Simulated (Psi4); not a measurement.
# C4H8O (SMILES C=COCC) at HF/cc-pVDZ

What is the energy change on altering one bond length of C4H8O at HF/cc-pVDZ? 

Program for the calculation: Psi4 1.11.

1 further run of the same task is left out (set aside as unsound or not needed).

## Step 1: The structure to begin with

C4H8O has 13 atoms, charge 0, and is taken as a singlet. As SMILES, `C=COCC`. The coordinates come from a PBE0-D4/def2-TZVP relaxation. This is one conformer, not always the lowest.

Bond lengths: C1–C2 1.330 Å, C2–O3 1.343 Å, O3–C4 1.415 Å, C4–C5 1.506 Å, C1–H6 1.081 Å, C1–H7 1.081 Å, C2–H8 1.085 Å, C4–H9 1.098 Å, C4–H10 1.097 Å, C5–H11 1.091 Å, C5–H12 1.092 Å, C5–H13 1.092 Å. Some angles: C1–C2–O3 128.2°, C2–O3–C4 116.8°, O3–C4–C5 108.2°, C1–C2–H8 121.6°, O3–C2–H8 110.2°, C2–C1–H6 118.6°, C2–C1–H7 123.6°, O3–C4–H9 109.3°, O3–C4–H10 109.3°, C5–C4–H9 111.2°.

## Step 2: A single-point energy at HF/cc-pVDZ

calc.inp reads:

```
memory 1600 mb

molecule m {
  C     -2.80416460    -0.03155843     3.11578043
  C     -1.53256789    -1.89067099     1.99914127
  O      0.15061117    -1.72475303     0.10658055
  C      0.65951442     0.72300922    -0.84225093
  C      2.58004308     0.48584859    -2.92813063
  H     -4.09711521    -0.50039948     4.62586058
  H     -2.61840452     1.93621339     2.59894034
  H     -1.76651598    -3.84653753     2.56870472
  H     -1.10284417     1.56752782    -1.53672528
  H      1.36627199     1.92015072     0.69655305
  H      4.32841769    -0.34903242    -2.22061717
  H      1.86100229    -0.70335606    -4.45238372
  H      3.01430214     2.34798471    -3.70367423
  units au
  symmetry c1
}

set globals {
  puream true
  e_convergence 1e-09
  d_convergence 1e-08
  scf_type pk
}

energy("hf/cc-pVDZ")
print_variables()
```

Started as:

```console
$ psi4 calc.inp calc.out -n 1
```

calc.out, cut to the lines that bear on the results:

```text
[...]
  Running in c1 symmetry.
[...]
  Nuclear repulsion =  177.646947632675449
[...]
  Multiplicity = 1
[...]
  Nalpha       = 20
  Nbeta        = 20
[...]
    Number of basis functions: 110
[...]
   @RHF iter   1:  -230.85382302222837   -6.86371e-01   3.90792e-03 ADIIS/DIIS
[...]
   @RHF iter  12:  -230.97490693175723   -1.25624e-11   8.54133e-09 DIIS
[...]
    Orbital Energies [Eh]
    ---------------------
    Doubly Occupied:
       1A    -20.581070     2A    -11.294275     3A    -11.286353
       4A    -11.226254     5A    -11.212742     6A     -1.414833
       7A     -1.051880     8A     -0.999365     9A     -0.871996
      10A     -0.769252    11A     -0.688083    12A     -0.667000
      13A     -0.650395    14A     -0.554710    15A     -0.553200
      16A     -0.547120    17A     -0.518008    18A     -0.488982
      19A     -0.475679    20A     -0.339977
[...]
  @RHF Final Energy:  -230.97490693175723
   => Energetics <=
    Nuclear Repulsion Energy =            177.6469476326754489
    One-Electron Energy =                -664.8613623299261235
    Two-Electron Energy =                 256.2395077654934425
    Total Energy =                       -230.9749069317572321
[...]
 Multipole Moments:
 ------------------------------------------------------------------------------------
     Multipole            Electronic (a.u.)      Nuclear  (a.u.)        Total (a.u.)
 ------------------------------------------------------------------------------------
 L = 1.  Multiply by 2.5417464519 to convert [e a0] to [Debye]
 Dipole X            :         -0.9711957            1.0272151            0.0560195
 Dipole Y            :         -2.6859121            3.0330064            0.3470943
 Dipole Z            :          1.4942231           -1.6099315           -0.1157084
 Magnitude           :                                                    0.3701365
[...]
```

Run time: 9.9 s. Hardware: 1 thread of Intel Xeon Platinum 8259CL at 2.50GHz (Skylake/Cascade Lake), shared host; peak memory 0.48 GiB.

## Step 3: The distorted shape: energy and gradient at HF/cc-pVDZ

c4h8o_ase.py reads:

```python
import numpy as np
from ase.calculators.psi4 import Psi4
from ase import Atoms

atoms = Atoms(['C', 'C', 'O', 'C', 'C', 'H', 'H', 'H', 'H', 'H', 'H', 'H', 'H'], positions=[
    [-1.498648, -0.172932, 1.689835],
    [-0.825748, -1.156732, 1.098935],
    [0.064952, -1.068932, 0.097435],
    [0.334252, 0.226368, -0.404665],
    [1.350552, 0.100868, -1.508465],
    [-2.182848, -0.421032, 2.488935],
    [-1.385600, 1.024600, 1.375300],
    [-0.949548, -2.191732, 1.400335],
    [-0.598348, 0.673268, -0.772165],
    [0.708252, 0.859868, 0.409635],
    [2.275752, -0.340932, -1.134065],
    [0.970052, -0.528432, -2.315065],
    [1.580352, 1.086268, -1.918865],
])
calc = Psi4(atoms=atoms, method='scf', basis='cc-pVDZ', memory='1600MB', num_threads=1, charge=0, multiplicity=1, label='c4h8o')
calc.psi4.set_options({'puream': True, 'e_convergence': 1e-09, 'd_convergence': 1e-08, 'scf_type': 'pk'})
atoms.calc = calc

forces = atoms.get_forces()
print(f'energy: {atoms.get_potential_energy():.6f} eV')
print('forces / eV A^-1')
print(np.round(forces, 5))
```

Started as:

```console
$ python c4h8o_ase.py
```

c4h8o.dat, cut to the lines that bear on the results:

```text
[...]
  Running in c1 symmetry.
[...]
  Nuclear repulsion =  177.102022109636152
[...]
  Multiplicity = 1
[...]
  Nalpha       = 20
  Nbeta        = 20
[...]
    Number of basis functions: 110
[...]
   @RHF iter   1:  -230.84085280095837   -7.49957e-01   3.84076e-03 ADIIS/DIIS
[...]
   @RHF iter  12:  -230.96034106122806   -1.11129e-11   8.31459e-09 DIIS
[...]
  @RHF Final Energy:  -230.96034106122806
   => Energetics <=
    Nuclear Repulsion Energy =            177.1020221096361524
    One-Electron Energy =                -663.7980545429041968
    Two-Electron Energy =                 255.7356913720399803
    Total Energy =                       -230.9603410612280641
[...]
 Multipole Moments:
 ------------------------------------------------------------------------------------
     Multipole            Electronic (a.u.)      Nuclear  (a.u.)        Total (a.u.)
 ------------------------------------------------------------------------------------
 L = 1.  Multiply by 2.5417464519 to convert [e a0] to [Debye]
 Dipole X            :         -0.9881245            1.0394929            0.0513685
 Dipole Y            :         -2.8456489            3.1630708            0.3174219
 Dipole Z            :          1.5382548           -1.6440935           -0.1058387
 Magnitude           :                                                    0.3385221
[...]
  -Total Gradient:
     Atom            X                  Y                   Z
    ------   -----------------  -----------------  -----------------
       1       -0.008686304838    -0.064458765790     0.019775338513
       2       -0.000804248083    -0.006331121979     0.001813694304
       3        0.002561040310    -0.006955527759    -0.001754896684
       4        0.003011420949     0.001593132679    -0.003449666679
       5       -0.002824858534     0.000569942719     0.003032770961
       6        0.000185396047    -0.002888931865     0.000296922142
       7        0.008438319285     0.077781329892    -0.021626454080
       8        0.001022967286    -0.002666463596    -0.000679942142
       9       -0.003340953312     0.001454621219    -0.000156069177
      10        0.000185111448     0.001944718964     0.003024312325
      11        0.000369637594     0.000077725553     0.000063981861
      12       -0.000105374287    -0.000011278398    -0.000378476549
[...]
```

Standard output:

```text
energy: -6284.750997 eV
forces / eV A^-1
[[ 4.46670e-01  3.31460e+00 -1.01689e+00]
 [ 4.13600e-02  3.25560e-01 -9.32600e-02]
 [-1.31690e-01  3.57670e-01  9.02400e-02]
 [-1.54850e-01 -8.19200e-02  1.77390e-01]
 [ 1.45260e-01 -2.93100e-02 -1.55950e-01]
 [-9.53000e-03  1.48550e-01 -1.52700e-02]
 [-4.33920e-01 -3.99968e+00  1.11208e+00]
 [-5.26000e-02  1.37120e-01  3.49600e-02]
 [ 1.71800e-01 -7.48000e-02  8.03000e-03]
 [-9.52000e-03 -1.00000e-01 -1.55520e-01]
 [-1.90100e-02 -4.00000e-03 -3.29000e-03]
 [ 5.42000e-03  5.80000e-04  1.94600e-02]
 [ 6.20000e-04  5.62000e-03 -1.98000e-03]]
```

It took 26 s on 1 thread of Intel Xeon Platinum 8259CL at 2.50GHz (Skylake/Cascade Lake), shared host; peak memory 0.5 GiB.

## Step 4: Summary of results

Level: HF/cc-pVDZ.

| quantity | value |
| --- | --- |
| first shape: total energy | -230.97491 Eh |
| first shape: dipole moment | 0.94 D |
| first shape: HOMO energy | -9.25 eV |
| first shape: LUMO energy | 5.13 eV |
| first shape: HOMO–LUMO gap | 14.39 eV |
| distorted shape: total energy | -230.96034 Eh |
| distorted shape: dipole moment | 0.86 D |
| distorted shape: HOMO energy | -9.30 eV |
| distorted shape: LUMO energy | 5.10 eV |
| distorted shape: HOMO–LUMO gap | 14.40 eV |
| distorted shape: largest force on an atom | 4.174 eV/Å |
| energy change with the C1–H7 bond stretched from 1.081 to 1.243 Å | 0.396 eV |

With the C1–H7 bond stretched from 1.081 to 1.243 Å the energy rises by 0.40 eV (38.2 kJ/mol). The first shape isn't relaxed at this level, so the change isn't measured from a minimum.
